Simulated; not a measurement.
**PBE/6-311+G(d,p) run of SiN2H6 (SMILES NN[SiH3])**

What is the vertical singlet–triplet gap of SiN2H6 at PBE/6-311+G**? 

The calculation is run with an electronic-structure code.

38 further runs of the same task are left out: 38 set aside as unsound or not needed.

## (1) The molecule

SiN2H6: 9 atoms, total charge 0, spin state singlet. As SMILES, `NN[SiH3]`. The coordinates come from a PBE0-D4/def2-TZVP relaxation. This is one conformer, not always the lowest.

Bond lengths: N1–N2 1.407 Å, N2–Si3 1.714 Å, N1–H4 1.014 Å, N1–H5 1.013 Å, N2–H6 1.005 Å, Si3–H7 1.494 Å, Si3–H8 1.491 Å, Si3–H9 1.486 Å. Some angles: N1–N2–Si3 123.5°, N1–N2–H6 112.1°, Si3–N2–H6 123.5°, N2–N1–H4 110.8°, N2–N1–H5 110.1°, N2–Si3–H7 112.3°, N2–Si3–H8 110.9°, N2–Si3–H9 107.1°, H4–N1–H5 108.5°, H7–Si3–H8 106.4°.

## (2) A single-point energy at PBE/6-311+G(d,p)

molecule.yaml reads:

```yaml
crystal:
  periodic: [false, false, false]
  atoms:
    - symbol: "N"
      position_ang: [-0.558800, 0.925000, -1.203100]
    - symbol: "N"
      position_ang: [-0.285500, 0.708200, 0.159700]
    - symbol: Si
      position_ang: [0.408400, -0.736600, 0.767500]
    - symbol: H
      position_ang: [0.267900, 0.761300, -1.767500]
    - symbol: H
      position_ang: [-1.290500, 0.297600, -1.515600]
    - symbol: H
      position_ang: [-0.377500, 1.549300, 0.701800]
    - symbol: H
      position_ang: [1.729200, -1.040000, 0.139600]
    - symbol: H
      position_ang: [-0.469800, -1.907300, 0.484500]
    - symbol: H
      position_ang: [0.576500, -0.557300, 2.233000]
basis:
  gaussian:
    orbitals: 6-311+G_st__st_-spherical.json
hamiltonian:
  xc: pbe
accuracy: high
output: {orbitals: {seedname: orbitals}}
```

The basis set 6-311+G** is read from a file made from the Basis Set Exchange's data (not shown).

Started as:

```
dft run molecule.yaml --threads 1 --pin off --max-ram 3480MiB --events-out events.jsonl --progress --plain --runs-dir runs
```

Output:

```text
Warning: RAYON_NUM_THREADS=1 ignored (pool sized by the plan → 1); use --threads N
Functional definition: PBE
  name "PBE"
  parameter kappa = 0.804
  parameter beta = 0.06672455060314922
  exchange = pbe_x(kappa = kappa, mu = beta*pi^2/3)
  correlation = pbe_c(beta = beta)
2142 factors; integrals over basis functions are off by at most 4.4e-9 eV
mean field evaluation 1: about -10937.0770 eV, gradient 7.3e1 eV
mean field evaluation 2: about -10873.0211 eV, gradient 1.7e2 eV
mean field evaluation 4: about -10947.7105 eV, gradient 7.6e0 eV
mean field evaluation 8: about -10947.8391 eV, gradient 2.2e-1 eV
mean field evaluation 16: about -10947.8392 eV, gradient 1.3e-5 eV
mean field -10947.83922775 eV, -402.3256709079 hartree, gradient 9.5e-8 eV, S^2 0.000000; 0 other end points of the search recorded, 0 dependent functions left out
reference -10947.83923351 eV, -402.3256711195 hartree; 17, 17 occupied and 93, 93 virtual orbitals, 2142 factors
Total energy: -10947.83923351 eV, -402.3256711195 hartree
```

It took 6.6 s on 1 thread of Arm Neoverse V2, shared host; peak memory 0.29 GiB.

## (3) The triplet

run.yaml reads:

```yaml
crystal:
  periodic: [false, false, false]
  atoms:
    - {symbol: N, position_ang: [-0.558800, 0.925000, -1.203100]}
    - {symbol: N, position_ang: [-0.285500, 0.708200, 0.159700]}
    - {symbol: Si, position_ang: [0.408400, -0.736600, 0.767500]}
    - {symbol: H, position_ang: [0.267900, 0.761300, -1.767500]}
    - {symbol: H, position_ang: [-1.290500, 0.297600, -1.515600]}
    - {symbol: H, position_ang: [-0.377500, 1.549300, 0.701800]}
    - {symbol: H, position_ang: [1.729200, -1.040000, 0.139600]}
    - {symbol: H, position_ang: [-0.469800, -1.907300, 0.484500]}
    - {symbol: H, position_ang: [0.576500, -0.557300, 2.233000]}
basis:
  gaussian: {orbitals: 6-311+G_st__st_-spherical.json}
magnetization: {spin_polarized: true, initial_magnetization: 2}
hamiltonian: {xc: pbe}
accuracy: high
output: {orbitals: {seedname: orbitals}}
```

The basis set 6-311+G** is read from a file made from the Basis Set Exchange's data (not shown).

Started as:

```
dft run run.yaml --threads 1 --pin off --max-ram 3480MiB --events-out events.jsonl --progress --plain --runs-dir runs
```

Output:

```text
Warning: RAYON_NUM_THREADS=1 ignored (pool sized by the plan → 1); use --threads N
Functional definition: PBE
  name "PBE"
  parameter kappa = 0.804
  parameter beta = 0.06672455060314922
  exchange = pbe_x(kappa = kappa, mu = beta*pi^2/3)
  correlation = pbe_c(beta = beta)
2142 factors; integrals over basis functions are off by at most 4.4e-9 eV
mean field evaluation 1: about -10923.8259 eV, gradient 6.4e1 eV
mean field evaluation 2: about -10755.1287 eV, gradient 1.6e2 eV
mean field evaluation 4: about -10933.1375 eV, gradient 3.5e1 eV
mean field evaluation 8: about -10942.5899 eV, gradient 5.5e0 eV
mean field evaluation 16: about -10942.7232 eV, gradient 3.2e-2 eV
mean field evaluation 32: about -10942.7232 eV, gradient 9.3e-8 eV
mean field evaluation 64: about -10940.7107 eV, gradient 4.9e0 eV
mean field -10942.72319015 eV, -402.1376599938 hartree, gradient 3.9e-8 eV, S^2 2.003041; 6 other end points of the search recorded, 0 dependent functions left out
reference -10942.72319507 eV, -402.1376601745 hartree; 18, 16 occupied and 92, 94 virtual orbitals, 2142 factors
Total energy: -10942.72319507 eV, -402.1376601745 hartree
```

Wall time 24 s (1 thread of Arm Neoverse V2, shared host); peak memory 0.38 GiB.

## (4) Results

At PBE/6-311+G**:

| quantity | value |
| --- | --- |
| singlet: total energy | -402.32567 Eh |
| singlet: HOMO energy | -5.68 eV |
| singlet: LUMO energy | -0.79 eV |
| singlet: HOMO–LUMO gap | 4.88 eV |
| triplet: total energy | -402.13766 Eh |
| triplet: HOMO energy (highest over α and β) | -1.89 eV |
| triplet: ⟨S²⟩ | 2.003 |
| vertical energy of the triplet above the singlet | 5.116 eV |

What this shows: At this shape the triplet lies 5.12 eV (494 kJ/mol) above the singlet.
